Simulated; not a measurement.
A run for the program: R-B3LYP/def2-TZVPPD on C3H4 (SMILES C=C=C). Files ending in .json are basis or fitting sets from the Basis Set Exchange.

Input:
```yaml
crystal:
  periodic: [false, false, false]
  atoms:
    - {symbol: C, position_ang: [0.09617387, -1.26063061, 3.51120411]}
    - {symbol: C, position_ang: [0.13077322, 0.02003885, 3.73366429]}
    - {symbol: C, position_ang: [0.16336411, 1.30213365, 3.94293759]}
    - {symbol: H, position_ang: [0.97930541, -1.79922588, 3.18732230]}
    - {symbol: H, position_ang: [-0.81623083, -1.83080777, 3.64175237]}
    - {symbol: H, position_ang: [0.40483950, 1.70884821, 4.91805198]}
    - {symbol: H, position_ang: [-0.05098838, 2.00434366, 3.14547534]}
basis:
  gaussian:
    orbitals: def2-TZVPPD.json
hamiltonian:
  xc: {name: B3LYP}
scf: {lower_state_search: off}
```

### Question
What total energy does the run end on?

### Answer
-116.7101 hartree.
